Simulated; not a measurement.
Reaction: H2O2 (SMILES OO) → HO2 (SMILES O[O], doublet) + H (doublet) (the H-O bond breaks)
Each species at its own B3LYP-D3(BJ)/def2-TZVP minimum.

Total energies in hartree. Radicals and triplets start from unrestricted determinants; spin-orbit coupling is neglected. Correlated methods leave the cores frozen. No relativity. Where a partner has so few electrons that a lower coupled-cluster level is exact, that level stands in.

| species | HF/cc-pVTZ | CCSD(T)/cc-pVTZ | HF/cc-pVQZ | CCSD(T)/cc-pVQZ | CCSDT(Q)/cc-pVTZ |
|---|---|---|---|---|---|
| 1: H2O2 (SMILES OO) | -150.83573 | -151.35850 | -150.84801 | -151.40811 | -151.35976 |
| 2: HO2 (SMILES [O]O, doublet) | -150.23645 | -150.71256 | -150.24851 | -150.75980 | -150.71431 |
| 3: H (doublet) | -0.49981 | -0.49981 | -0.49995 | -0.49995 | -0.49981 |

Problem. Work out the bond dissociation energy (enthalpy at 298 K, B3LYP-D3(BJ) rigid-rotor harmonic-oscillator terms) in kcal/mol: take Hartree-Fock from cc-pVQZ, extrapolate the CCSD(T) correlation energy as X^-3 (X = 3, 4), and add CCSDT(Q) - CCSD(T) in cc-pVTZ. The further terms named in the bracket sum to -0.01031 hartree. 1 hartree = 627.51 kcal/mol.

Solution. 
Species 1: correlation (64·(-0.56010) - 27·(-0.52277))/37 = -0.58734; step -0.00126; E1 = -150.84801 + (-0.58734) + (-0.00126) = -151.43661
Species 2: correlation (64·(-0.51129) - 27·(-0.47611))/37 = -0.53696; step -0.00175; E2 = -150.24851 + (-0.53696) + (-0.00175) = -150.78722
Species 3: correlation (64·(0.00000) - 27·(0.00000))/37 = 0.00000; step +0.00000; E3 = -0.49995 + (0.00000) + (+0.00000) = -0.49995
-1·E1 +1·E2 +1·E3 -0.01031 = 0.13913 hartree = 87.3 kcal/mol. From measured enthalpies of formation at 298 K: 87.4 kcal/mol (Active Thermochemical Tables 1.112 (ions: stationary electron), as tabulated in the package chemicals). The calculations leave out spin-orbit terms. The composite differs from it by -0.1 kcal/mol; core, relativistic and spin-orbit terms are not in it.
